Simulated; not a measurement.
Reading a saddle point

A first-order saddle point of SiH₆O₂, closed shell, PBE0-D4/def2-TZVP, with one imaginary mode of 1071i cm⁻¹:

Si1  (-0.460, -0.323, 0.175)
H2  (0.690, -1.611, -0.001)
H3  (-1.274, -1.014, -0.850)
H4  (-0.562, -0.652, 1.617)
O5  (-1.218, 1.166, 0.044)
H6  (1.352, -0.689, -0.333)
O7  (1.227, 0.401, -0.274)
H8  (-1.010, 1.814, 0.718)
H9  (1.255, 0.907, -1.095)
(Å)

Basis: def2-TZVPP and def2-QZVPP; cores frozen in the correlated methods. Extrapolation: Hartree–Fock as exp(−7.88 √X), correlation as X^−2.97.

Q: Which contacts change along the imaginary mode, and what lies on either side? (A judgement: the text doesn't fix the answer.)

A: The calculation gives: The step is SiH₄O ([OH][SiH3]) + H₂O → SiH₄O₂ ([OH][SiH2][OH]) + H₂, with the molecules in contact on both sides. Shortening one way: Si1–O7, H2–H6; lengthening the same way: Si1–H2, H6–O7.
```tsv
pair	one side (Å)	saddle (Å)	other side (Å)
Si1–O7	3.76	1.89	1.64
H2–H6	4.45	1.18	0.75
Si1–H2	1.49	1.73	3.81
H6–O7	0.96	1.10	2.77
```

Q: Which side is lower, and how far does the saddle lie above each? (An estimate is asked for; the value comes from the calculation.)

A: Computed: The side with Si1–O7, H2–H6 short is lower by 0.739 eV; the saddle lies 2.504 eV above it and 1.765 eV above the other (CCSD(T) at an estimated basis limit (MP2 extrapolated from triple and quadruple zeta, plus CCSD(T) − MP2 in triple zeta); electronic energies).

The T1 diagnostic stays at or below 0.012.

Labels in which every atom is bracketed show which atoms are joined, not bond orders.

For scale, one of the runs: CCSD(T)/def2-TZVPP, 188 basis functions (an equivalent command: `dft run in.yaml --threads 2`). The run took 31 s on 2 CPU threads (shared host), with 2.2 GiB of host memory at its peak.
